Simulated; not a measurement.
# One elementary step

Start structure (C$_{2}$H$_{6}$N$_{2}$, closed shell), relaxed at PBE0-D4/def2-TZVP:

| atom | x (Å) | y (Å) | z (Å) |
| --- | --- | --- | --- |
| H1 | -0.6903 | -0.6249 | 2.0540 |
| N2 | 0.0279 | -0.5268 | 1.3552 |
| C3 | -0.4098 | -0.1062 | 0.1253 |
| C4 | 0.6933 | 0.2777 | -0.8209 |
| N5 | -1.6567 | -0.1127 | -0.1310 |
| H6 | 0.9181 | -0.1976 | 1.6836 |
| H7 | 1.3799 | -0.5599 | -0.9669 |
| H8 | 0.2877 | 0.5733 | -1.7870 |
| H9 | 1.2733 | 1.1139 | -0.4195 |
| H10 | -1.8236 | 0.1631 | -1.0929 |

The step: C₂H₆N₂ (CC(=N)N) → C₂H₆N₂ (CC(=N)N); bonds formed: H1–N5; bonds broken: H1–N2. Program: an electronic-structure code. Basis: def2-TZVPP and def2-QZVPP. Cores are frozen in the correlated methods. Extrapolation: Hartree–Fock as exp(−7.88 √X), correlation as X^−2.97. Energies below are by CCSD(T) at an estimated basis limit (MP2 extrapolated from triple and quadruple zeta, plus CCSD(T) − MP2 in triple zeta).

Question: What are the electronic barrier and the energy of the step, from the start structure to the end structure? (An estimate is asked for; the value comes from the calculation.)

Answer: By the calculation: Barrier 193.6 kJ/mol; step energy 0.0 kJ/mol (both ends alike: a degenerate step); reverse barrier, their difference, 193.6 kJ/mol. Barrier and step energy count from the start structure, the reverse barrier from the end structure.

The saddle point: One imaginary mode of 1938i cm⁻¹.
```tsv
pair	start (Å)	saddle (Å)	end (Å)
H1–N5	2.44	1.34	1.01
H1–N2	1.01	1.34	2.44
```

Zero-point energy (harmonic, PBE0-D4): ZPE is 227.2 kJ/mol at the start and 211.6 kJ/mol at the saddle, so the barrier goes from 193.6 to 178.0 kJ/mol.

The T1 diagnostic stays at or below 0.017.

For scale, one of the runs: CCSD(T)/def2-TZVPP, 208 basis functions, launched by `dft run in.yaml --threads 4 --pin off --events-out ev --progress --plain --max-ram 9574MiB`. The run took 52 s on 4 CPU threads of a Oxide Virtual Turin-like (shared host), with 3 GiB of host memory at its peak.
